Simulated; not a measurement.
# Relaxing a trial structure of C2O2

The starting geometry of this gas-phase singlet was optimised with GFN2-xTB; its bonds are those of `O=C=C=O`.

```
atom    x (Å)    y (Å)    z (Å)
   C  -0.3930  -0.5124  -0.3552
   C  -0.7633   0.7777  -0.3092
   O  -1.3635   1.5989   0.2812
   O   0.2067  -1.3340  -0.9456
```

**Question.** Where would you expect an optimisation with r2SCAN-D4/def2-TZVP to take it?

**Answer.** It falls apart into CO + CO. Contacts that open: C1–C2 (1.34 → 3.53 Å).

The energy falls by 1.78 eV over 17 steps:

| step | E − E(last) (eV) |
| --- | --- |
| 1 | 1.781 |
| 3 | 1.503 |
| 5 | 0.370 |
| 6 | 0.362 |
| 8 | 0.024 |
| 10 | 0.003 |
| 12 | 0.001 |
| 13 | 0.000 |
| 15 | 0.000 |
| 17 | 0.000 |

Final geometry (Å):

| atom | x (Å) | y (Å) | z (Å) |
| --- | --- | --- | --- |
| C | -0.1662 | -1.5804 | -0.2757 |
| C | -0.9947 | 1.8446 | -0.3916 |
| O | -1.6368 | 2.1561 | 0.4811 |
| O | 0.4847 | -1.8901 | -1.1425 |

The end wasn't checked by frequencies. Run with an electronic-structure code, 17 s on 2 threads of Arm Neoverse V2, with other jobs on the host.
